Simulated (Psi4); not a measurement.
# UB2PLYP/def2-TZVPP (density fitting for correlation) run of CH2N (SMILES C=[N])

What is the vertical ionisation energy of CH2N at UB2PLYP/def2-TZVPP (density fitting for correlation)? The job is set up through a Python script.

Program for the calculation: Psi4 1.11.

2 further runs of the same task are left out: 1 that didn't finish, 1 set aside as unsound or not needed.

## (1) The structure to begin with

CH2N: 4 atoms, total charge 0, spin state doublet. As SMILES, `C=[N]`. The coordinates come from a PBE0-D4/def2-TZVP relaxation.

Bond lengths: C1–N2 1.237 Å, C1–H3 1.099 Å, C1–H4 1.099 Å. Angles: N2–C1–H3 121.4°, N2–C1–H4 121.4°, H3–C1–H4 117.1°.

## (2) A single-point energy at UB2PLYP/def2-TZVPP (density fitting for correlation)

The input, job.py:

```python
import psi4

psi4.set_memory('1600 MB')
psi4.set_num_threads(1)
psi4.core.set_output_file('psi4.out', False)

geom = psi4.geometry("""
0 2
C     -0.013600    -0.011010    -0.014470
N      0.727340     0.588370     0.773760
H     -0.870960     0.487800    -0.486820
H      0.157230    -1.065160    -0.272460
units angstrom
symmetry c1
""")

psi4.set_options({
    'basis': 'def2-TZVPP',
    'reference': 'uks',
    'puream': True,
    'e_convergence': 1e-09,
    'd_convergence': 1e-08,
    'scf_type': 'pk',
    'dft_radial_points': 99,
    'dft_spherical_points': 590,
    'num_frozen_docc': 2,
    'maxiter': 100,
})

result, w = psi4.energy("B2PLYP", return_wfn=True)
print('E =', round(result, 9))
for k, v in sorted(psi4.core.scalar_variables().items()):
    print(f'{k:45s} {v:18.10f}')
```

Launch:

```console
$ python job.py
```

psi4.out:

```text
[...]
  Running in c1 symmetry.
[...]
  Nuclear repulsion =   27.668170221788053
[...]
  Multiplicity = 2
[...]
  Nalpha       = 8
  Nbeta        = 7
[...]
    Number of basis functions: 90
[...]
   @UKS iter   1:   -93.74066576174769   -6.22656e-01   4.47509e-03 ADIIS/DIIS
[...]
   @UKS iter  13:   -93.83348552321036   -4.76064e-12   3.08466e-09 DIIS
[...]
   @S^2 Observed:                7.771195131E-01
[...]
    Orbital Energies [Eh]
    ---------------------
    Alpha Occupied:
       1A    -14.880164     2A    -10.665964     3A     -1.062006
       4A     -0.701627     5A     -0.580554     6A     -0.472851
       7A     -0.414375     8A     -0.346447
    Alpha Virtual:
       9A      0.037673    10A      0.098896    11A      0.152785
      12A      0.153705    13A      0.243385    14A      0.271102
      15A      0.314212    16A      0.373380    17A      0.476398
      18A      0.476612    19A      0.482998    20A      0.552280
      21A      0.574274    22A      0.594566    23A      0.605084
      24A      0.821411    25A      0.859666    26A      0.917090
[...]
  @UKS Final Energy:   -93.83348552321036
   => Energetics <=
    Nuclear Repulsion Energy =             27.6681702217880527
    One-Electron Energy =                -180.8235259874892051
    Two-Electron Energy =                  65.5420087477509696
    DFT Exchange-Correlation Energy =      -6.2201385052601630
    Empirical Dispersion Energy =           0.0000000000000000
    VV10 Nonlocal Energy =                  0.0000000000000000
    Total Energy =                        -93.8334855232103564
[...]
 Multipole Moments:
 ------------------------------------------------------------------------------------
     Multipole            Electronic (a.u.)      Nuclear  (a.u.)        Total (a.u.)
 ------------------------------------------------------------------------------------
 L = 1.  Multiply by 2.5417464519 to convert [e a0] to [Debye]
 Dipole X            :          0.7016731           -1.2927458           -0.5910726
 Dipole Y            :          0.5675916           -1.0457387           -0.4781471
 Dipole Z            :          0.7464494           -1.3752480           -0.6287987
 Magnitude           :                                                    0.9865999
[...]
```

Standard output:

```text
E = -93.94027528
B2PLYP DOUBLE-HYBRID CORRECTION ENERGY             -0.1067897567
B2PLYP TOTAL ENERGY                               -93.9402752799
CURRENT ENERGY                                    -93.9402752799
CURRENT REFERENCE ENERGY                          -93.8334855232
DD SOLVATION ENERGY                                 0.0000000000
DFT FUNCTIONAL TOTAL ENERGY                       -93.8334855232
DFT TOTAL ENERGY                                  -93.9402752799
DFT VV10 ENERGY                                     0.0000000000
DFT XC ENERGY                                      -6.2201385053
DOUBLE-HYBRID CORRECTION ENERGY                    -0.1067897567
GRID ELECTRONS ALPHA                                7.9999999993
GRID ELECTRONS BETA                                 7.0000000031
GRID ELECTRONS TOTAL                               15.0000000024
NUCLEAR REPULSION ENERGY                           27.6681702218
ONE-ELECTRON ENERGY                              -180.8235259875
PCM POLARIZATION ENERGY                             0.0000000000
PE ENERGY                                           0.0000000000
SCF ITERATION ENERGY                              -93.8334855232
SCF ITERATIONS                                     13.0000000000
SCF TOTAL ENERGY                                  -93.8334855232
TWO-ELECTRON ENERGY                                65.5420087478
XC GRID RADIAL POINTS                              99.0000000000
XC GRID SPHERICAL POINTS                          590.0000000000
XC GRID TOTAL POINTS                           225169.0000000000
```

Run time: 23 s. Hardware: 1 thread of AMD EPYC 7R43 (Zen 3), shared host; peak memory 0.89 GiB.

## (3) The singlet cation, same level

The input, run.py:

```python
import psi4

psi4.set_memory(1600000000)
psi4.set_num_threads(1)
psi4.core.set_output_file('run.log', False)

geom = psi4.geometry("""
1 1
C
N 1 1.236752
H 1 1.098632 2 121.4337
H 1 1.098624 3 117.1313 2 -179.99991
symmetry c1
""")

psi4.set_options({
    'basis': 'def2-TZVPP',
    'reference': 'rks',
    'puream': True,
    'e_convergence': 1e-09,
    'd_convergence': 1e-08,
    'scf_type': 'pk',
    'dft_radial_points': 99,
    'dft_spherical_points': 590,
    'num_frozen_docc': 2,
})

e_tot = psi4.energy('b2plyp')
print(f'b2plyp energy: {e_tot:.10f} Eh')
```

Launch:

```console
$ python run.py
```

run.log:

```text
[...]
  Running in c1 symmetry.
[...]
  Nuclear repulsion =   27.668165484023177
[...]
  Multiplicity = 1
[...]
  Nalpha       = 7
  Nbeta        = 7
[...]
    Number of basis functions: 90
[...]
   @RKS iter   1:   -93.41811963475172   -3.00110e-01   2.18291e-03 ADIIS/DIIS
[...]
   @RKS iter  10:   -93.44532877307932   -4.39115e-12   2.51299e-09 DIIS
[...]
    Orbital Energies [Eh]
    ---------------------
    Doubly Occupied:
       1A    -15.313463     2A    -11.021634     3A     -1.412237
       4A     -1.022560     5A     -0.882994     6A     -0.823676
       7A     -0.765662
[...]
  @RKS Final Energy:   -93.44532877307932
   => Energetics <=
    Nuclear Repulsion Energy =             27.6681654840231772
    One-Electron Energy =                -175.3924301211038426
    Two-Electron Energy =                  60.3148625262764284
    DFT Exchange-Correlation Energy =      -6.0359266622750898
    Empirical Dispersion Energy =           0.0000000000000000
    VV10 Nonlocal Energy =                  0.0000000000000000
    Total Energy =                        -93.4453287730793249
[...]
 Multipole Moments:
 ------------------------------------------------------------------------------------
     Multipole            Electronic (a.u.)      Nuclear  (a.u.)        Total (a.u.)
 ------------------------------------------------------------------------------------
 L = 1.  Multiply by 2.5417464519 to convert [e a0] to [Debye]
 Dipole X            :         -0.0000007            0.0000013            0.0000006
 Dipole Y            :         -0.0000083            0.0000173            0.0000089
 Dipole Z            :          0.9106312           -2.1577928           -1.2471616
 Magnitude           :                                                    1.2471616
[...]
```

On the terminal:

```text
b2plyp energy: -93.5509327529 Eh
```

Wall time 13 s (1 thread of AMD EPYC 7R43 (Zen 3), shared host); peak memory 0.89 GiB.

## (4) Results

At UB2PLYP/def2-TZVPP (density fitting for correlation), 2 core orbitals frozen:

| quantity | value |
| --- | --- |
| doublet CH2N: total energy | -93.94028 Eh |
| doublet CH2N: HOMO energy (SCF part's orbitals) (highest over α and β) | -9.43 eV |
| doublet CH2N: LUMO energy (SCF part's orbitals) (lowest over α and β) | -0.37 eV |
| doublet CH2N: ⟨S²⟩ | 0.777 |
| singlet cation: total energy | -93.55093 Eh |
| singlet cation: HOMO energy (SCF part's orbitals) | -20.83 eV |
| singlet cation: LUMO energy (SCF part's orbitals) | -11.57 eV |
| singlet cation: HOMO–LUMO gap (SCF part's orbitals) | 9.26 eV |
| vertical ionisation energy (to the singlet cation) | 10.595 eV |

**Reading.** The vertical ionisation energy comes to 10.59 eV (244 kcal/mol). Only the singlet of the ionised species was computed; a triplet could lie lower.
